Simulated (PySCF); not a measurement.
# One shape, several levels: C5H10O (tetrahydropyran)

Aim: a comparison of 6 runs (HF/3-21G, B2PLYP/6-31G*, B3LYP/6-31G*, BHLYP/6-31G*, M06-2X/6-31G*, SCS-MP2/6-31G*) of C5H10O (tetrahydropyran). The job is set up through a Python script.

The results are computed with PySCF 2.14.0.

3 further runs of the same task are left out: 3 set aside as unsound or not needed.

### 1 The molecule

The species is C5H10O (16 atoms), meant as a singlet with charge 0. SMILES: `C1CCOCC1`. Geometry: relaxed at GFN2-xTB. The six-membered ring is boat-like, not the chair, which as a rule lies lower.

Bond lengths: C1–C2 1.526 Å, C2–C3 1.539 Å, C3–O4 1.412 Å, O4–C5 1.407 Å, C1–C6 1.530 Å, C5–C6 1.542 Å, C1–H7 1.090 Å, C1–H8 1.091 Å, C2–H9 1.092 Å, C2–H10 1.090 Å, C3–H11 1.092 Å, C3–H12 1.102 Å, C5–H13 1.101 Å, C5–H14 1.092 Å, C6–H15 1.090 Å, C6–H16 1.091 Å. Some angles: C1–C2–C3 108.6°, C2–C1–C6 109.0°, C2–C3–O4 112.6°, C3–O4–C5 112.3°, O4–C5–C6 111.8°, C1–C6–C5 109.2°, C1–C2–H9 109.1°, C1–C2–H10 111.0°, C3–C2–H9 110.4°, C3–C2–H10 109.8°.

### 2 The energy at HF/3-21G (run 1)

run.py reads:

```python
from pyscf import gto

mol = gto.M(
    atom=[
    ('C', (-0.391190, 0.071760, 1.199520)),
    ('C', (1.062270, -0.083370, 0.762890)),
    ('C', (1.106490, -0.978310, -0.488020)),
    ('O', (-0.133160, -1.029750, -1.161370)),
    ('C', (-0.730380, 0.239550, -1.276140)),
    ('C', (-1.167800, 0.792700, 0.095370)),
    ('H', (-0.458360, 0.627600, 2.135120)),
    ('H', (-0.819220, -0.919820, 1.357390)),
    ('H', (1.475060, 0.902580, 0.539280)),
    ('H', (1.662470, -0.527480, 1.556710)),
    ('H', (1.323390, -2.014940, -0.220420)),
    ('H', (1.888990, -0.625340, -1.179120)),
    ('H', (-0.026980, 0.934020, -1.761060)),
    ('H', (-1.587240, 0.102440, -1.938540)),
    ('H', (-2.237390, 0.644250, 0.243000)),
    ('H', (-0.966960, 1.864120, 0.135390)),
],
    basis='3-21g',
    verbose=3,
    spin=0,
    max_memory=1860,
)

mf = mol.RHF()
mf.conv_tol = 1e-10
mf.kernel()
if not mf.converged:
    mf = mf.newton().run(mf.mo_coeff, mf.mo_occ)

e_tot = mf.e_tot
print('E(%s) = %.9f' % ('HF', e_tot))
```

On the command line:

```
$ OMP_NUM_THREADS=1 python run.py
```

Standard output:

```text
converged SCF energy = -268.514846175691
E(HF) = -268.514846176
```

Wall time 2.2 s (1 thread of Intel Xeon at 2.70GHz, shared host); peak memory 0.15 GiB.

### 3 A single-point energy at B2PLYP/6-31G(d) (spherical functions) (run 2)

calc.py reads:

```python
from pyscf import gto, dft, mp

system = gto.Mole()
system.atom = '''
C   -0.391190   0.071760   1.199520
C    1.062270  -0.083370   0.762890
C    1.106490  -0.978310  -0.488020
O   -0.133160  -1.029750  -1.161370
C   -0.730380   0.239550  -1.276140
C   -1.167800   0.792700   0.095370
H   -0.458360   0.627600   2.135120
H   -0.819220  -0.919820   1.357390
H    1.475060   0.902580   0.539280
H    1.662470  -0.527480   1.556710
H    1.323390  -2.014940  -0.220420
H    1.888990  -0.625340  -1.179120
H   -0.026980   0.934020  -1.761060
H   -1.587240   0.102440  -1.938540
H   -2.237390   0.644250   0.243000
H   -0.966960   1.864120   0.135390
'''
system.spin = 0
system.basis = '6-31g*'
system.verbose = 3
system.max_memory = 1860
system.build()

ks = dft.RKS(system)
ks.xc = '0.53*HF + 0.47*B88, 0.73*LYP'
ks.grids.level = 5
ks.conv_tol = 1e-10
ks.kernel()
if not ks.converged:
    ks = ks.newton().run(ks.mo_coeff, ks.mo_occ)

pt = mp.MP2(ks, frozen=6).run()
etot = ks.e_tot + 0.27 * pt.e_corr
print('PT2 part  %.8f' % (0.27 * pt.e_corr))
print('E(%s) = %.9f' % ('B2PLYP', etot))
```

On the command line:

```
$ OMP_NUM_THREADS=1 python calc.py
```

Standard output:

```text
converged SCF energy = -271.161588441721
E(RMP2) = -272.158556991822  E_corr = -0.996968550100389
E(SCS-RMP2) = -272.142566030857  E_corr = -0.980977589135284
PT2 part  -0.26918151
E(B2PLYP) = -271.430769950
```

Run time: 41 s. Hardware: 1 thread of Intel Xeon at 2.70GHz, shared host; peak memory 0.56 GiB.

Runs 3 to 5 aren't shown in full; the table further down has their settings and results.

### 4 A single-point energy at SCS-MP2/6-31G(d) (spherical functions) (run 6)

calc.py reads:

```python
from pyscf import gto, mp

mol = gto.M(
    atom=[
    ('C', (-0.391190, 0.071760, 1.199520)),
    ('C', (1.062270, -0.083370, 0.762890)),
    ('C', (1.106490, -0.978310, -0.488020)),
    ('O', (-0.133160, -1.029750, -1.161370)),
    ('C', (-0.730380, 0.239550, -1.276140)),
    ('C', (-1.167800, 0.792700, 0.095370)),
    ('H', (-0.458360, 0.627600, 2.135120)),
    ('H', (-0.819220, -0.919820, 1.357390)),
    ('H', (1.475060, 0.902580, 0.539280)),
    ('H', (1.662470, -0.527480, 1.556710)),
    ('H', (1.323390, -2.014940, -0.220420)),
    ('H', (1.888990, -0.625340, -1.179120)),
    ('H', (-0.026980, 0.934020, -1.761060)),
    ('H', (-1.587240, 0.102440, -1.938540)),
    ('H', (-2.237390, 0.644250, 0.243000)),
    ('H', (-0.966960, 1.864120, 0.135390)),
],
    charge=0,
    basis='6-31g*',
    max_memory=1860,
    spin=0,
    verbose=4,
)

mf = mol.RHF()
mf.conv_tol = 1e-10
mf.kernel()
if not mf.converged:
    mf = mf.newton().run(mf.mo_coeff, mf.mo_occ)

pt = mp.MP2(mf, frozen=6).run()
e_tot = mf.e_tot + 1.2 * pt.e_corr_os + pt.e_corr_ss / 3
print('Final energy', e_tot)
```

On the command line:

```
$ OMP_NUM_THREADS=1 python calc.py
```

Standard output:

```text
PySCF version 2.14.0

[... 70 lines left out ...]
converged SCF energy = -270.005765859502
[... 1 line left out ...]
******** <class 'pyscf.mp.mp2.RMP2'> ********
nocc = 18, nmo = 98
frozen orbitals 6
E(RMP2) = -270.824124321873  E_corr = -0.818358462370363
E(SCS-RMP2) = -270.811509716773  E_corr = -0.805743857270314
E_corr(same-spin) = -0.203407266431679
E_corr(oppo-spin) = -0.614951195938684
Final energy -270.81150971677266
```

Run time: 7.5 s. Hardware: 1 thread of Intel Xeon at 2.70GHz, shared host; peak memory 0.3 GiB.

### 5 Overview of the runs

| run | level | frozen core orbitals | integration grid | energy (Eh) | dipole moment (D) of the reference | HOMO energy (eV) | LUMO energy (eV) | wall time |
| --- | --- | --- | --- | --- | --- | --- | --- | --- |
| 1 | HF/3-21G | – | – | -268.514846 | 1.79 | -10.57 | 6.66 | 2.2 s |
| 2 | B2PLYP/6-31G* (spherical functions) | 6 | 5 | -271.430770 | 1.46 | -8.31 | 3.73 | 41 s |
| 3 | B3LYP/6-31G* (spherical functions) | – | 5 | -271.755571 | 1.34 | -6.53 | 2.18 | 55 s |
| 4 | BHLYP/6-31G* (spherical functions) | – | 5 | -271.591292 | 1.46 | -8.34 | 3.41 | 39 s |
| 5 | M06-2X/6-31G* (spherical functions) | – | 5 | -271.626612 | 1.41 | -8.37 | 3.27 | 64 s |
| 6 | SCS-MP2/6-31G* (spherical functions) | 6 | – | -270.811510 | 1.59 | -10.77 | 5.99 | 7.5 s |

### 6 Outcome

| quantity | value |
| --- | --- |
| run 6: total energy | -270.81151 Eh |
| run 6: dipole moment (Hartree–Fock density) | 1.59 D |
| run 6: HOMO energy (Hartree–Fock orbitals) | -10.77 eV |
| run 6: LUMO energy (Hartree–Fock orbitals) | 5.99 eV |
| run 6: HOMO–LUMO gap (Hartree–Fock orbitals) | 16.75 eV |
| run 6: correlation energy (6 core orbitals frozen) | -805.7 mEh |

In words: Over runs 1, 2, 3, 4, 5 the dipole moment (its size) runs from 1.34 D (B3LYP/6-31G*) to 1.79 D (HF/3-21G). The two ends differ in method and basis. Over runs 1, 2, 3, 4, 5 the HOMO–LUMO gap runs from 8.71 eV (B3LYP/6-31G*) to 17.23 eV (HF/3-21G). Totals of different functionals can't be ranked against each other. All runs together took 3.5 min, the longest 64 s.
